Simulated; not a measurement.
**Nudged elastic band run: C₂H₂O₃**

Input:

```yaml
crystal:
  periodic: [false, false, false]
  atoms:
    - { symbol: O, position_ang: [0.772209, -1.836849, 1.397184] }
    - { symbol: C, position_ang: [0.379772, -1.028831, 0.66924] }
    - { symbol: C, position_ang: [-0.065663, -0.101825, -0.157454] }
    - { symbol: O, position_ang: [-1.371943, 0.267374, -0.115522] }
    - { symbol: O, position_ang: [0.722058, 0.325843, -1.177847] }
    - { symbol: H, position_ang: [-1.459381, 1.118424, 0.312995] }
    - { symbol: H, position_ang: [1.084248, 1.187763, -0.974295] }
basis:
  gaussian: { orbitals: def2-SVP }
hamiltonian:
  xc: { name: BHLYP }
neb:
  order_check: false
  images: 9
  f_tol: 0.05
  max_iterations: 41
  initial_path: idpp
  final_atoms:
    - { symbol: O, position_ang: [0.7251341, -1.94815754, 1.29908636] }
    - { symbol: C, position_ang: [0.38572832, -1.03068568, 0.68118062] }
    - { symbol: C, position_ang: [-0.00064275, 0.0143691, -0.0232599] }
    - { symbol: O, position_ang: [-1.32033729, 0.27904472, -0.19201685] }
    - { symbol: O, position_ang: [0.91677227, 0.83933598, -0.58697653] }
    - { symbol: H, position_ang: [-1.55060159, 1.06002234, 0.31427131] }
    - { symbol: H, position_ang: [0.90524694, 0.71797007, -1.53798401] }
```

Launched with:

```bash
$ dft run input.yaml --threads 1 --pin off --max-ram 2048MiB --backend cpu --events-out ev --progress --plain --runs-dir out
```

Output, in part (warnings, iteration lines, the closing report on the highest movable image, with atoms numbered from 0):

```
NEB end point (image 0): max|allowed force component| = 3.111e-3 eV/Å (the criterion of neb.relax_end_points is 1.000e-2)
NEB end point (image 10): max|allowed force component| = 1.437e-2 eV/Å (the criterion of neb.relax_end_points is 1.000e-2)
NEB iter   1: max|band force component| = 1.980e0 eV/Å  barrier→ = 0.3631 eV  barrier← = 0.4591 eV  Δτ_max = 0.0654 Å  (344 SCF iters)
NEB iter   2: max|band force component| = 9.139e-1 eV/Å  barrier→ = 0.2267 eV  barrier← = 0.3227 eV  Δτ_max = 0.1330 Å  (327 SCF iters)
NEB iter   3: max|band force component| = 3.819e-1 eV/Å  barrier→ = 0.1406 eV  barrier← = 0.2367 eV  CI = image 5  Δτ_max = 0.0410 Å  (336 SCF iters)
NEB iter   4: max|band force component| = 1.685e-1 eV/Å  barrier→ = 0.1313 eV  barrier← = 0.2274 eV  CI = image 5  Δτ_max = 0.0474 Å  (328 SCF iters)
NEB iter   5: max|band force component| = 9.065e-2 eV/Å  barrier→ = 0.1273 eV  barrier← = 0.2234 eV  CI = image 5  Δτ_max = 0.0194 Å  (331 SCF iters)
NEB iter   6: max|band force component| = 3.886e-2 eV/Å  barrier→ = 0.1270 eV  barrier← = 0.2230 eV  CI = image 5  Δτ_max = 0.0000 Å  (617 SCF iters)
Total energy: -8234.48643047 eV, -302.6117947844 hartree
Atom 0 at     0.387797    -2.121294     1.258131 Å, force     0.012936     0.019832     0.018973 eV/Å
Atom 1 at     0.255536    -1.169462     0.606876 Å, force    -0.012277    -0.037856    -0.021318 eV/Å
Atom 2 at     0.065791    -0.082409    -0.110876 Å, force     0.012129     0.007326    -0.027017 eV/Å
Atom 3 at    -1.165680     0.489767    -0.173946 Å, force    -0.012794     0.008037     0.020248 eV/Å
Atom 4 at     1.046959     0.425757    -0.904998 Å, force    -0.007323     0.002291     0.008459 eV/Å
Atom 5 at    -1.263728     1.130503     0.530634 Å, force    -0.003572     0.002796    -0.007468 eV/Å
Atom 6 at     0.734625     1.259037    -1.251519 Å, force     0.010900    -0.002426     0.008123 eV/Å
Dipole moment:    -0.174110     0.677514     0.039476 e Å
```

The forces met the threshold. A vibrational analysis at the climbing image gives one clearly imaginary mode, 433i cm⁻¹: a first-order saddle point.

Final band (atoms are numbered from 1 in the order of the input):

```tsv
image	path coordinate (Å)	energy (kJ/mol)	dihedral O4–C3–O5–H7 (°)
0	0.00	0.0	86
1	0.18	0.7	74
2	0.35	2.8	61
3	0.53	6.3	46
4	0.71	10.2	30
5	0.89	12.3	13
6	1.08	9.5	-8
7	1.27	2.8	-27
8	1.46	-3.8	-44
9	1.65	-7.9	-58
10	1.83	-9.3	-71
```

The run took 4.5 min on 1 thread of Arm Neoverse N1, with other jobs on the host, peak memory 0.15 GiB.
